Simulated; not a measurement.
Correlation energies of CH5OPS, SMILES `OCSP` by basis set

Cartesian coordinates in Å:
```
O -1.1075 0.6611 1.0133
C 0.2105 0.8959 0.6493
S 0.5449 0.8708 -1.1487
P 0.3004 -1.1399 -1.6773
H -1.3290 -0.2497 0.7955
H 0.9089 0.1953 1.1198
H 0.4568 1.9124 0.9604
H -0.9838 -1.3977 -1.1162
H 0.9989 -1.7483 -0.5961
```

Charge 0, multiplicity 1. All single points use the PBE0-D4/def2-TZVP geometry. It is one conformer, not always the lowest. Frozen core, restricted reference. CBS rows extrapolate triple and quadruple zeta; past MP2 they add the triple-zeta difference.

```json
{"basis": "def2-SVP", "HF (Eh)": "-853.57164", "MP2 corr.": "-0.57931", "CCSD corr.": "-0.63025", "(T)": "-0.01810", "CCSD(T) total": "-854.21999"}
{"basis": "def2-TZVPP", "HF (Eh)": "-853.97436", "MP2 corr.": "-0.74712", "CCSD corr.": "-0.79263", "(T)": "-0.03422", "CCSD(T) total": "-854.80121"}
{"basis": "def2-QZVPP", "HF (Eh)": "-854.00121", "MP2 corr.": "-0.80683", "CCSD corr.": "–", "(T)": "–", "CCSD(T) total": "–"}
{"basis": "CBS(def2)", "HF (Eh)": "-854.00491", "MP2 corr.": "-0.85106", "CCSD corr.": "-0.89658", "(T)": "as TZ", "CCSD(T) total": "-854.93571"}
```

Wall-clock times of runs on this molecule (9 atoms): PBE0-D4/def2-SVP single point, 2.6 s; PBE0-D4/def2-TZVPP single point, 7 s; PBE0-D4/def2-TZVP relaxation, 86 s; PBE0-D4/def2-TZVP vibrational analysis, 4.5 min. They ran on 2 threads of Intel Xeon Platinum 8259CL. The hosts were shared, so the times are rough. The program was a development build.
